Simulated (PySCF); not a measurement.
# UB3LYP/STO-6G run of BCl2 (SMILES Cl[B]Cl)

Aim: the vertical doublet–quartet gap of BCl2 at UB3LYP/STO-6G, from 2 runs. The job is set up through a Python script.

The calculation is run with PySCF 2.14.0.

14 further runs of the same task are left out: 2 that didn't finish, 12 set aside as unsound or not needed.

### Step 1. The structure to begin with

BCl2 has 3 atoms, charge 0, and is taken as a doublet. As SMILES, `Cl[B]Cl`. The shape is that of a PBE0-D4/def2-TZVP optimisation.

Bond lengths: Cl1–B2 1.720 Å, B2–Cl3 1.720 Å. Angles: Cl1–B2–Cl3 125.4°.

### Step 2. The energy at UB3LYP/STO-6G

Input file job.py:

```python
from pyscf import gto, dft

mol = gto.Mole()
mol.atom = '''
Cl     0.702033    -2.882966     0.056692
B     -0.876644    -0.095053    -0.485471
Cl     0.154013     2.855565     0.403834
'''
mol.unit = 'bohr'
mol.spin = 1
mol.basis = 'sto-6g'
mol.charge = 0
mol.max_memory = 1860
mol.verbose = 3
mol.build()

mf = dft.UKS(mol, xc='b3lyp')
mf.conv_tol = 1e-10
mf.grids.level = 5
mf.kernel()
if not mf.converged:
    mf = mf.newton().run(mf.mo_coeff, mf.mo_occ)

e_final = mf.e_tot
print('E(%s) = %.9f' % ('B3LYP', e_final))
```

Started as:

```
$ OMP_NUM_THREADS=1 python job.py
```

Output:

```text
WARN: HOMO -0.121374092643161 >= LUMO -0.12137409264316

converged SCF energy = -941.999419435552  <S^2> = 0.75242507  2S+1 = 2.0024236
E(B3LYP) = -941.999419436
```

Wall time 4.8 s (1 thread of AMD EPYC 7R43 (Zen 3), shared host); peak memory 0.22 GiB.

### Step 3. The quartet at the same level

Input file input.xyz:

```xyz
3

Cl     0.371500    -1.525600     0.030000
B     -0.463900    -0.050300    -0.256900
Cl     0.081500     1.511100     0.213700
```

Input file calc.py:

```python
from pyscf import gto, dft

system = gto.M(
    atom='input.xyz',
    spin=3,
    verbose=3,
    basis='sto-6g',
    max_memory=1860,
)

ks = dft.UKS(system, xc='b3lyp')
ks.grids.level = 5
ks.conv_tol = 1e-10
ks.kernel()
if not ks.converged:
    ks = ks.newton().run(ks.mo_coeff, ks.mo_occ)

energy = ks.e_tot
print('E(%s) = %.9f' % ('B3LYP', energy))
```

Started as:

```
$ OMP_NUM_THREADS=1 python calc.py
```

Output:

```text
WARN: HOMO -0.0192361100620659 >= LUMO -0.396618974073842

WARN: HOMO -0.0134404521716048 >= LUMO -0.255568164820122

WARN: HOMO -0.0356742659077746 >= LUMO -0.245958538203999

WARN: HOMO -0.0308236225038604 >= LUMO -0.246501290540618

WARN: HOMO -0.0312068678379375 >= LUMO -0.246645108543194

WARN: HOMO -0.0311843740085506 >= LUMO -0.246658485910925

WARN: HOMO -0.0311638700987241 >= LUMO -0.246668745629734

WARN: HOMO -0.0311645589085938 >= LUMO -0.246669603068526

WARN: HOMO -0.0311642400802871 >= LUMO -0.246669411501251

WARN: HOMO -0.031164172355716 >= LUMO -0.246669370969255

WARN: HOMO -0.0311641677976072 >= LUMO -0.2466693717988

converged SCF energy = -941.752394632899  <S^2> = 3.7511345  2S+1 = 4.0005672
E(B3LYP) = -941.752394633
```

Run time: 5.7 s. Hardware: 1 thread of AMD EPYC 7R43 (Zen 3), shared host; peak memory 0.22 GiB.

### Step 4. What came out

At UB3LYP/STO-6G:

```
                                        quantity          value
                           doublet: total energy  -941.99942 Eh
                          doublet: dipole moment         0.54 D
     doublet: HOMO energy (highest over α and β)       -4.40 eV
      doublet: LUMO energy (lowest over α and β)        0.08 eV
                                   doublet: ⟨S²⟩          0.752
                           quartet: total energy  -941.75239 Eh
                          quartet: dipole moment         0.89 D
     quartet: HOMO energy (highest over α and β)       -0.85 eV
                                   quartet: ⟨S²⟩          3.751
vertical energy of the quartet above the doublet       6.722 eV
```

What this shows: At this shape the quartet lies 6.72 eV (649 kJ/mol) above the doublet. In a minimal basis such a difference can be off by several eV, whatever the method.
